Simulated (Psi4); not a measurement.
Psi4 input (wB97X-D/6-31G*):

```
memory 1500 MB

molecule {
0 2
C     0.04738600   -0.73399500   -0.76077700
S    -0.05175900   -0.05642200    0.82248600
C    -0.02223300    0.71256600   -0.86933800
H     0.77601300   -1.44171800   -1.12765100
H     0.86305100    1.29896600   -1.09971000
H    -0.96183100    1.17407000   -1.15172400
symmetry c1
no_reorient
no_com
}

set {
  basis 6-31G*
  reference uks
  scf_type pk
  dft_radial_points 99
  dft_spherical_points 590
  e_convergence 1e-8
  d_convergence 1e-7
  maxiter 150
}

e = energy('wb97x-d')
print_out(f'\nFINAL {e:.10f} DIPOLE {variable("CURRENT DIPOLE")[0]:.6f} {variable("CURRENT DIPOLE")[1]:.6f} {variable("CURRENT DIPOLE")[2]:.6f}\n')
```

From the output:

```
  HONO-1 :   15  A 1.9984455
  HONO-0 :   16  A 1.0000000
  LUNO+0 :   17  A 0.0015545
  LUNO+1 :   18  A 0.0005438
  LUNO+2 :   19  A 0.0003025
  LUNO+3 :   20  A 0.0001734

Computation Completed

Properties will be evaluated at   0.000000,   0.000000,   0.000000 [a0]

Properties computed using the SCF density matrix

 Multipole Moments:

 ------------------------------------------------------------------------------------
     Multipole            Electronic (a.u.)      Nuclear  (a.u.)        Total (a.u.)
 ------------------------------------------------------------------------------------

 L = 1.  Multiply by 2.5417464519 to convert [e a0] to [Debye]
 Dipole X            :          0.2592455            0.0000132            0.2592587
 Dipole Y            :          0.2255615           -0.0000151            0.2255464
 Dipole Z            :         -0.5313692            0.0000019           -0.5313674
 Magnitude           :                                                    0.6328013

 ------------------------------------------------------------------------------------

FINAL -476.0634566958 DIPOLE 0.259259 0.225546 -0.531367

*** Psi4 exiting successfully. Buy a developer a beer!
```

The geometry given is a B3LYP-D3(BJ)/def2-TZVP minimum.
